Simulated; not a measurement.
Molecule: sum formula HSiO2Cl2, net charge 0, doublet state. It need not be the lowest isomer of its formula. 
Coordinates optimised at B3LYP-D3(BJ)/def2-TZVP:
```xyz
6

Si     0.3344     0.0604    -0.1098
Cl    -0.3698    -0.1512     1.7996
Cl    -1.1557    -0.0763    -1.4747
O      0.9527     1.5788     0.0389
O      1.4225    -1.0637    -0.5319
H      2.2505    -1.0993    -0.0422
```
Charge 0, spin multiplicity 2.


Property: enthalpy of formation at 298 K (from the atomisation energy, B3LYP-D3(BJ)/def2-TZVP harmonic zero-point and thermal terms from the program, and the atoms' enthalpies of formation in the G2/97 table, which holds older values for B and Si; no spin-orbit terms, and no core term in the frozen-core levels), in kJ/mol. Correlated levels leave the core frozen unless marked. Open shells are spin-unrestricted. No spin-orbit coupling. Non-relativistic. The coupled-cluster limit lacks core correlation, which all-electron functionals hold. Basis-set limits of correlation are two-point, X^-3; Hartree-Fock from the larger set. The bracket is a focal-point correction in the basis named.

| level | program | enthalpy of formation at 298 K (kJ/mol) | minus last row |
|---|---|---|---|
| HF/6-31G* | unnamed code | 33.8 | 751.7 |
| revPBE/def2-TZVPD | unnamed code | -639.1 | 78.8 |
| B2PLYP/def2-TZVPD | unnamed code | -661.6 | 56.3 |
| PBE-QIDH/def2-TZVPD | unnamed code | -682.3 | 35.6 |
| RI-MP2/CBS(cc-pV(T+d)Z,cc-pV(Q+d)Z) | unnamed code | -810.4 | -92.5 |
| CCSD/cc-pV(T+d)Z | unnamed code | -577.7 | 140.2 |
| CCSD(T)/6-31G | unnamed code | 85.3 | 803.2 |
| CCSD(T)/6-31G* | unnamed code | -433.5 | 284.4 |
| CCSD(T)/cc-pVTZ | unnamed code | -601.4 | 116.5 |
| RI-MP2/CBS(cc-pV(T+d)Z,cc-pV(Q+d)Z)+[CCSD(T)-MP2]/cc-pV(T+d)Z | unnamed code | -717.9 | 0.0 |
